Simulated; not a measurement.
Consider the hydrogenolysis of a C–F bond: `CC1(F)C=C1` + H₂ → `CC1C=C1` + H–F.

Computed with an electronic-structure code on PBE0-D4/def2-TZVP structures; ΔE is electronic, products minus reactants. CCSD(T)/CBS is the MP2 limit (def2-TZVPP, def2-QZVPP) plus CCSD(T) − MP2 in def2-TZVPP, frozen cores. This one scheme is used for every species. DFT in def2-TZVPP.

`CC1(F)C=C1`:

```xyz
10

C     0.662    0.903   -0.663
C     0.243   -0.188    0.276
F     1.350   -0.556    1.046
C    -0.743   -1.236    0.017
C    -1.066   -0.345    0.908
H     1.467    0.556   -1.314
H     1.028    1.767   -0.104
H    -0.180    1.216   -1.281
H    -0.990   -2.137   -0.521
H    -1.772    0.020    1.636
```

H₂:

```xyz
2

H     0.253   -0.275    0.003
H    -0.253    0.275   -0.003
```

`CC1C=C1`:

Z-matrix (Å, degrees):
```
C
C 1 1.509
H 1 1.094 2 111.2
H 1 1.094 2 111.2 3 119.7
H 1 1.093 2 110.8 3 -120.2
C 2 1.498 1 121.9 3 150.6
C 2 1.498 1 121.9 3 89.7
H 2 1.093 1 113.3 3 -59.8
H 6 1.077 2 146.1 1 71.6
H 7 1.077 2 146.1 1 -71.6
```

H–F:

Cartesian coordinates in Å:
```
F 0.348 -0.055 0.296
H -0.348 0.055 -0.296
```

| level | ΔE (kJ/mol) |
| --- | --- |
| BHLYP-D4 | -53.7 |
| BLYP | -45.9 |
| r2SCAN0 | -51.0 |
| HF/def2-QZVPP | -58.8 |

(1) What does CCSD(T)/CBS give? (An estimate is asked.)

Largest T1 diagnostic among the species: 0.011.

## Answers

(1) The calculation gave: -62.6 kJ/mol. The listed levels differ from it by 8.9, 16.7, 11.6, 3.8 kJ/mol.

Leaving LDA and LC-ωPBE aside and taking each functional with its dispersion term where it has one, the values, not all of them listed here, spread over 18.5 kJ/mol, from PBE-QIDH to r2SCAN-D4. LDA lies +5.8 kJ/mol from PBE without D4. From PBE to PBE0 (25 % exact exchange), in def2-TZVPP and without D4, ΔE moves by −7.0 kJ/mol.

CCSD(T)/CBS has its own doubt, a few kJ/mol and more with outer-core shells, so smaller differences from it don't rank the levels.

Wall-clock times of runs on species here (2 to 10 atoms): CCSD(T)/def2-QZVPP single point (2 runs), 0.15 to 0.75 s each; PBE0-D4/def2-TZVPP single point (4 runs), 0.05 to 4 s each; r2SCAN-D4/def2-TZVPP single point (4 runs), 0.2 to 7.5 s each; PBE0-D4/def2-TZVP relaxation (4 runs), 0.15 to 30 s each; MP2/def2-QZVPP single point (2 runs), 21 to 33 s each; PBE0-D4/def2-TZVP vibrational analysis (4 runs), 0.15 s to 3.4 min each. They ran on 2 threads of Arm Neoverse V1 or Arm Neoverse V2 (where recorded). Some hosts were shared with other jobs. The program was a development build.
